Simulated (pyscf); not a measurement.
# Multi-bond step: `[NH][SiH2][O][SiH2][F]` [doublet] + `[H]` [doublet] → `[F][N][SiH3]` [doublet] + `[O][SiH3]` [doublet]

Gas phase, triplet surface, charge 0. Bonds broken: N1–H8, F2–Si5, Si3–O4. Bonds formed: N1–F2, Si3–H8, Si5–H9. Single points on ωB97X-D3(BJ)/def2-SVP structures (PySCF, gas phase).

Transition state (Å):

```xyz
11

N      0.0117     1.2070     1.1933
F      0.8154     0.4288     0.3751
Si    -0.8279     0.0714     2.3669
O     -1.9142    -0.4081     0.0718
Si    -1.1375    -0.7746    -1.2030
H     -0.5655    -1.3675     2.1239
H     -2.2384     0.4833     2.5396
H     -0.1089     0.4343     3.6342
H      0.4545     1.2482    -2.1065
H      0.0262    -1.6916    -1.2613
H     -1.5988    -0.3593    -2.5516
```

One imaginary mode, 198i cm⁻¹; descent along it reached the two sides named.

```
bond    change  reactant side (Å)  saddle  product side
------  ------  -----------------  ------  ------------
N1–H8   breaks              1.034   2.563           2.6
F2–Si5  breaks              1.626     2.8           3.3
Si3–O4  breaks              1.660   2.584           2.9
N1–F2    forms                3.6   1.386         1.374
Si3–H8   forms              2.342   1.502         1.493
Si5–H9   forms                3.7     2.7         1.484
```

Electronic energies relative to the separated reactants (kcal/mol):

| level | barrier | reaction energy |
|---|---|---|
| ωB97X-D3(BJ)/def2-TZVP | 157.2 | +127.8 |
| PBE/def2-TZVP | 144.8 | +118.5 |
| r²SCAN/def2-TZVP | 155.2 | +126.2 |
| B3LYP-D3(BJ)/def2-TZVP | 152.5 | +123.7 |
| PBE0-D3(BJ)/def2-TZVP | 155.4 | +126.4 |
| M06-2X/def2-TZVP | 163.1 | +136.0 |
| ωB97M-D3(BJ)/def2-TZVP | 157.5 | +128.8 |
| HF/def2-TZVP | 177.3 | +126.9 |

With ωB97M-D3(BJ)/def2-TZVP energies and thermal terms (ideal gas, 1 atm, RRHO with modes under 100 cm⁻¹ raised to 100, one conformer, R ln 2 for chiral ones without a mode under 150 cm⁻¹), in kcal/mol:

```json
[
 {"T (K)": "298", "ΔH‡": "154.9", "ΔG‡": "160.0", "ΔH": "+128.4", "ΔG": "+123.6"},
 {"T (K)": "600", "ΔH‡": "154.9", "ΔG‡": "165.1", "ΔH": "+127.1", "ΔG": "+119.2"},
 {"T (K)": "900", "ΔH‡": "154.8", "ΔG‡": "170.3", "ΔH": "+126.0", "ΔG": "+115.6"},
 {"T (K)": "1200", "ΔH‡": "154.7", "ΔG‡": "175.5", "ΔH": "+124.9", "ΔG": "+112.3"}
]
```

This saddle turned up in a search for another step; its sides and bond changes are read from the two ends of the descent. The same reactants have a lower exit, to HN=SiH₂ + •O–SiH₂–F + H• (no saddle counted: cutting one bond, which may have a small barrier of its own, costs +88.7 kcal/mol at ωB97M-D3(BJ)/def2-TZVP, against +157.5 kcal/mol here). •HN–SiH₂–O–SiH₂–F + H• also meet on a surface of lower spin, which isn't treated here. F–N•–SiH₃ + •O–SiH₃ also meet on a surface of lower spin, which isn't treated here. F–N•–SiH₃ lies 106.3 kcal/mol over its isomer H₂N–SiH•–F (electronic energy, ωB97M-D3(BJ)/def2-TZVP). •O–SiH₃ lies 24.9 kcal/mol over its isomer HO–SiH₂• (electronic energy, ωB97M-D3(BJ)/def2-TZVP). One saddle was located; it need not be the lowest between these sides. The orbital near-degeneracy of the XH₃O or XH₃S radical is left out.
